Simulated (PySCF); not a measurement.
Isomers of C7H7F.

All values: CAM-B3LYP/def2-SVPD (PySCF) at PBE0-D3(BJ)/def2-SVP geometries, gas phase, one conformer each. Core orbitals are frozen in the response; Δα² is half the sum of the squared differences of the principal polarisabilities.

Question: Rank by HOMO energy, lowest first.
A. `Cc1ccc(F)cc1`
B. `Cc1cccc(F)c1`
C. `C#C[C@@H]1C[C@]12C[C@@H]2F`
D. `[F:1][CH2:2][c:3]1[cH:4][cH:5][cH:6][cH:7][cH:8]1` with F1–C2–C3–C4 180° (benzyl fluoride)

Answer: C (-8.68 eV), D (-8.43 eV), B (-8.29 eV), A (-8.14 eV).

All values together:

```json
{"SMILES": "C#C[C@@H]1C[C@]12C[C@@H]2F", "μ (D)": "1.97", "HOMO (eV)": "-8.68", "LUMO (eV)": "1.27", "α (Å³)": "11.58", "Δα (Å³)": "4.38", "ΔSCF removal energy (eV)": "9.48"}
{"SMILES": "Cc1cccc(F)c1", "μ (D)": "1.83", "HOMO (eV)": "-8.29", "LUMO (eV)": "0.59", "α (Å³)": "11.94", "Δα (Å³)": "6.73", "ΔSCF removal energy (eV)": "9.03"}
{"SMILES": "FCc1ccccc1", "μ (D)": "1.66", "HOMO (eV)": "-8.43", "LUMO (eV)": "0.60", "α (Å³)": "11.88", "Δα (Å³)": "6.58", "ΔSCF removal energy (eV)": "9.15"}
{"SMILES": "Cc1ccc(F)cc1", "μ (D)": "1.97", "HOMO (eV)": "-8.14", "LUMO (eV)": "0.52", "α (Å³)": "11.93", "Δα (Å³)": "6.79", "ΔSCF removal energy (eV)": "8.88"}
```

Conformers: `[F:1][CH2:2][c:3]1[cH:4][cH:5][cH:6][cH:7][cH:8]1` with F1–C2–C3–C4 180°.

Cost: 4 timed runs behind this (TDDFT CAM-B3LYP/def2-SVPD; inputs of 15 atoms) took 2.1 to 3.1 min of wall time each, on one thread (processor not recorded).
